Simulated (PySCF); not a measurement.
## Calibrating a computed proton affinity (−ΔH)

Level of theory: ωB97X-D3(BJ)/def2-TZVP single points in PySCF, grid level 2; every species was optimised with PBE0-D3(BJ)/def2-SVP. Thermal corrections: PBE0-D3(BJ)/def2-SVP frequencies, unscaled, ideal gas at 298.15 K and 1 bar, quasi-RRHO entropy.

```
                                   molecule  computed / kJ/mol  measured / kJ/mol
           methyl formate, `COC=O` (C2H4O2)                792                782
                         `O=C1CCC1` (C4H6O)                815                802
                        `C=C(C)C=O` (C4H6O)                823                809
    methyl propionate, `CCC(=O)OC` (C4H8O2)                824                830
       2-methoxypropane, `COC(C)C` (C4H10O)                835                  ?
            diethyl ether, `CCOCC` (C4H10O)                836                828
3-methyl-2-butanone, `CC(=O)C(C)C` (C5H10O)                851                836
             methylketene, `CC=C=O` (C3H4O)                852                834
```

Problem. Fit a straight line to the complete rows and predict the measured value of 2-methoxypropane, `COC(C)C` (C4H10O).

Solution. measured = 81.6 + 0.889·computed (7 points, rms 7 kJ/mol, correlation 0.928). At 835 this gives 824 kJ/mol; the measured value is 826 kJ/mol, so the fit is off by 2.

Measured values: NIST Chemistry WebBook, evaluated or the median of agreeing entries.

(2-methoxypropane) Hardware: 1 thread of Arm Neoverse V2, shared with other jobs. Command: `OMP_NUM_THREADS=1 python redox_run.py task.json out`. Structures, frequencies and single points: 11 min.
